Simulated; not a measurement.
**Worked example: BH2(CH3) + C5H10S → BH(CH3)(SH) + C5H10**

Gas-phase species: BH2(CH3), singlet; C5H10S (cyclopentanethiol) `SC1CCCC1`, singlet; BH(CH3)(SH), singlet; C5H10 (cyclopentane) `C1CCCC1`, singlet. The partners trade H for SH: B–H and C–SH bonds give way to B–SH and C–H.

Shapes, held fixed at every level: PBE0-D4/def2-TZVP. Flexible molecules stand in one conformer, not always the lowest. Programs: an electronic-structure code. Electronic energies: no zero-point or thermal term.

At CCSD(T)/CBS estimate; 1 Eh = 2625.50 kJ/mol:

| species | energy (Eh) |
| --- | --- |
| BH2(CH3) | -65.832552 |
| C5H10S | -594.065881 |
| BH(CH3)(SH) | -463.660898 |
| C5H10 | -196.291032 |

Work out ΔE of the reaction at this level.


1. Products less reactants: (-463.660898) + (-196.291032) − [(-65.832552) + (-594.065881)] = -0.053497 Eh = -140.5 kJ/mol.

Other levels give -152.6 (SPW92/def2-TZVPP) to -141.0 kJ/mol (BHLYP-D4/def2-TZVPP). No measured value is set beside it here. The CBS estimate extrapolates MP2 from def2-TZVPP and def2-QZVPP and adds CCSD(T) − MP2 in the triple-zeta set, cores frozen.

Time and hardware: 31 timed runs behind this (inputs of 7 to 16 atoms) needed 0.71 s to 12 min of wall time each (median 7 s), on 2 to 4 threads of AMD EPYC 7R13 or Arm Neoverse V1 (where recorded), plus one NVIDIA H100 GPU for 9 of the runs. Some hosts and some GPUs were shared, and the program was a development build.
